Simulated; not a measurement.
Nudged elastic band run: C2H6O

Input:

```yaml
crystal:
  periodic: [false, false, false]
  atoms:
    - { symbol: C, position_ang: [-0.53869, 0.573012, -0.470741] }
    - { symbol: C, position_ang: [0.313536, -0.602743, -0.008681] }
    - { symbol: O, position_ang: [1.21405, -0.25858, 1.024076] }
    - { symbol: H, position_ang: [-1.189117, 0.288366, -1.314117] }
    - { symbol: H, position_ang: [0.100207, 1.411985, -0.788973] }
    - { symbol: H, position_ang: [-1.191757, 0.933787, 0.343592] }
    - { symbol: H, position_ang: [0.935323, -0.966897, -0.84344] }
    - { symbol: H, position_ang: [-0.34176, -1.449574, 0.286192] }
    - { symbol: H, position_ang: [0.698218, 0.070654, 1.772082] }
basis:
  gaussian: { orbitals: def2-SVP }
hamiltonian:
  xc: b3lyp
  dispersion: d4
neb:
  order_check: false
  images: 9
  f_tol: 0.05
  max_iterations: 60
  final_atoms:
    - { symbol: C, position_ang: [-0.5799566, 0.55814513, -0.44422609] }
    - { symbol: C, position_ang: [0.21814576, -0.63734387, 0.06176434] }
    - { symbol: O, position_ang: [0.77511398, -0.42660172, 1.34288948] }
    - { symbol: H, position_ang: [-1.04835473, 0.3425213, -1.41861683] }
    - { symbol: H, position_ang: [0.0698642, 1.44105355, -0.57703444] }
    - { symbol: H, position_ang: [-1.37163299, 0.82585343, 0.27318576] }
    - { symbol: H, position_ang: [0.99679716, -0.91153246, -0.68086771] }
    - { symbol: H, position_ang: [-0.44176547, -1.51534492, 0.15912945] }
    - { symbol: H, position_ang: [1.38179868, 0.32325957, 1.28376605] }
  initial_path:
    images:
      - { positions_ang: [[-0.53869, 0.573012, -0.470741], [0.313536, -0.602743, -0.008681], [1.21405, -0.25858, 1.024076], [-1.189117, 0.288366, -1.314117], [0.100207, 1.411985, -0.788973], [-1.191757, 0.933787, 0.343592], [0.935323, -0.966897, -0.84344], [-0.34176, -1.449574, 0.286192], [0.698218, 0.070654, 1.772082]] }
      - { positions_ang: [[-0.54038314, 0.56886241, -0.45944817], [0.30218881, -0.61697075, -0.00595984], [1.17760672, -0.29665649, 1.05116836], [-1.16888519, 0.29999097, -1.31807316], [0.10370732, 1.40903618, -0.74668188], [-1.20658593, 0.91104127, 0.3467403], [0.94294004, -0.96189834, -0.82966227], [-0.35748206, -1.46507956, 0.26116364], [0.74690344, 0.15168431, 1.70074302]] }
      - { positions_ang: [[-0.54207629, 0.56471282, -0.44815534], [0.29084162, -0.6311985, -0.00323868], [1.14116344, -0.33473298, 1.07826072], [-1.14865339, 0.31161595, -1.32202932], [0.10720764, 1.40608736, -0.70439076], [-1.22141486, 0.88829553, 0.3498886], [0.95055707, -0.95689967, -0.81588454], [-0.37320412, -1.48058511, 0.23613528], [0.79558889, 0.23271461, 1.62940404]] }
      - { positions_ang: [[-0.54376943, 0.56056322, -0.43686251], [0.27949443, -0.64542624, -0.00051752], [1.10472015, -0.37280947, 1.10535308], [-1.12842158, 0.32324092, -1.32598548], [0.11070796, 1.40313853, -0.66209964], [-1.2362438, 0.8655498, 0.3530369], [0.95817411, -0.95190101, -0.80210681], [-0.38892618, -1.49609067, 0.21110693], [0.84427433, 0.31374492, 1.55806506]] }
      - { positions_ang: [[-0.54546257, 0.55641363, -0.42556968], [0.26814724, -0.65965399, 0.00220363], [1.06827687, -0.41088596, 1.13244544], [-1.10818977, 0.3348659, -1.32994164], [0.11420828, 1.40018971, -0.61980852], [-1.25107273, 0.84280406, 0.35618519], [0.96579114, -0.94690235, -0.78832908], [-0.40464824, -1.51159623, 0.18607857], [0.89295978, 0.39477522, 1.48672609]] }
      - { positions_ang: [[-0.54715571, 0.55226404, -0.41427685], [0.25680005, -0.67388174, 0.00492479], [1.03183359, -0.44896245, 1.1595378], [-1.08795797, 0.34649087, -1.3338978], [0.1177086, 1.39724089, -0.5775174], [-1.26590166, 0.82005833, 0.35933349], [0.97340818, -0.94190368, -0.77455134], [-0.4203703, -1.52710178, 0.16105021], [0.94164522, 0.47580553, 1.41538711]] }
      - { positions_ang: [[-0.55371589, 0.55344026, -0.4202667], [0.2490692, -0.66657417, 0.0162927], [0.98048967, -0.4444903, 1.19620813], [-1.08003732, 0.34569696, -1.35084161], [0.10813972, 1.40600342, -0.57742081], [-1.28704793, 0.82121735, 0.34210395], [0.97808598, -0.93582944, -0.75581462], [-0.42464934, -1.52475041, 0.16066606], [1.02967591, 0.44529634, 1.38906289]] }
      - { positions_ang: [[-0.56027607, 0.55461648, -0.42625655], [0.24133834, -0.65926659, 0.02766061], [0.92914575, -0.44001816, 1.23287847], [-1.07211667, 0.34490304, -1.36778541], [0.09857084, 1.41476595, -0.57732422], [-1.30819419, 0.82237637, 0.3248744], [0.98276377, -0.92975519, -0.73707789], [-0.42892837, -1.52239904, 0.16028191], [1.1177066, 0.41478715, 1.36273868]] }
      - { positions_ang: [[-0.56683624, 0.55579269, -0.43224639], [0.23360748, -0.65195902, 0.03902852], [0.87780183, -0.43554601, 1.2695488], [-1.06419603, 0.34410913, -1.38472922], [0.08900196, 1.42352848, -0.57722763], [-1.32934046, 0.82353539, 0.30764485], [0.98744157, -0.92368095, -0.71834117], [-0.4332074, -1.52004767, 0.15989776], [1.20573729, 0.38427796, 1.33641447]] }
      - { positions_ang: [[-0.57339642, 0.55696891, -0.43823624], [0.22587662, -0.64465145, 0.05039643], [0.82645791, -0.43107387, 1.30621914], [-1.05627538, 0.34331521, -1.40167302], [0.07943308, 1.43229101, -0.57713104], [-1.35048673, 0.82469441, 0.29041531], [0.99211937, -0.9176067, -0.69960444], [-0.43748643, -1.51769629, 0.15951361], [1.29376799, 0.35376876, 1.31009026]] }
      - { positions_ang: [[-0.5799566, 0.55814513, -0.44422609], [0.21814576, -0.63734387, 0.06176434], [0.77511398, -0.42660172, 1.34288948], [-1.04835473, 0.3425213, -1.41861683], [0.0698642, 1.44105355, -0.57703444], [-1.37163299, 0.82585343, 0.27318576], [0.99679716, -0.91153246, -0.68086771], [-0.44176547, -1.51534492, 0.15912945], [1.38179868, 0.32325957, 1.28376605]] }
```

Command:

```bash
$ dft run input.yaml --threads 1 --pin off --max-ram 2048MiB --backend cpu --events-out ev --progress --plain --runs-dir out
```

Output, in part (warnings, iteration lines, the closing report on the highest movable image, with atoms numbered from 0):

```
NEB end point (image 0): max|allowed force component| = 1.097e-2 eV/Å (the criterion of neb.relax_end_points is 1.000e-2)
NEB end point (image 10): max|allowed force component| = 2.860e-3 eV/Å (the criterion of neb.relax_end_points is 1.000e-2)
NEB iter   1: max|band force component| = 5.896e0 eV/Å  barrier→ = 0.4190 eV  barrier← = 0.4192 eV  Δτ_max = 0.0784 Å  (242 SCF iters)
NEB iter   2: max|band force component| = 9.459e-1 eV/Å  barrier→ = 0.0733 eV  barrier← = 0.0734 eV  Δτ_max = 0.0178 Å  (200 SCF iters)
NEB iter   3: max|band force component| = 3.131e-1 eV/Å  barrier→ = 0.0695 eV  barrier← = 0.0697 eV  CI = image 5  Δτ_max = 0.0194 Å  (199 SCF iters)
NEB iter   4: max|band force component| = 7.343e-2 eV/Å  barrier→ = 0.0695 eV  barrier← = 0.0697 eV  CI = image 5  Δτ_max = 0.0042 Å  (201 SCF iters)
NEB iter   5: max|band force component| = 3.165e-2 eV/Å  barrier→ = 0.0695 eV  barrier← = 0.0697 eV  CI = image 5  Δτ_max = 0.0000 Å  (385 SCF iters)
Total energy: -4215.78017012 eV, -154.9270636935 hartree
Atom 0 at    -0.535106     0.548034    -0.418694 Å, force     0.000453    -0.004267     0.001571 eV/Å
Atom 1 at     0.279786    -0.665437     0.002717 Å, force    -0.002610     0.005279    -0.003067 eV/Å
Atom 2 at     1.044345    -0.446467     1.173881 Å, force     0.002478    -0.001586     0.003283 eV/Å
Atom 3 at    -1.117538     0.341972    -1.330723 Å, force     0.000480     0.000655     0.000002 eV/Å
Atom 4 at     0.121602     1.410083    -0.627378 Å, force     0.000228    -0.000483     0.000315 eV/Å
Atom 5 at    -1.245190     0.839538     0.374256 Å, force    -0.000013     0.000167    -0.000516 eV/Å
Atom 6 at     0.958875    -0.958471    -0.821430 Å, force    -0.000323    -0.000246     0.000384 eV/Å
Atom 7 at    -0.397729    -1.525077     0.170497 Å, force     0.000059     0.000048    -0.000055 eV/Å
Atom 8 at     0.890965     0.455836     1.476864 Å, force    -0.000751     0.000432    -0.001917 eV/Å
Dipole moment:    -0.219092     0.267192    -0.147830 e Å
```

The run converged. A vibrational analysis at the climbing image gives one clearly imaginary mode, 352i cm⁻¹: a first-order saddle point.

Final band (atoms are numbered from 1 in the order of the input):

```tsv
image	path coordinate (Å)	energy (eV)	dihedral C1–C2–O3–H9 (°)
0	0.00	0.000	59
1	0.14	0.005	51
2	0.28	0.020	40
3	0.43	0.041	28
4	0.57	0.061	14
5	0.71	0.070	0
6	0.86	0.060	-15
7	1.00	0.039	-29
8	1.15	0.018	-42
9	1.30	0.004	-52
10	1.44	0.000	-61
```

Time of the run: 78 s on 1 thread of AMD EPYC 7R43 64-Core Processor (Zen 3), with other jobs on the host, peak memory 0.15 GiB.
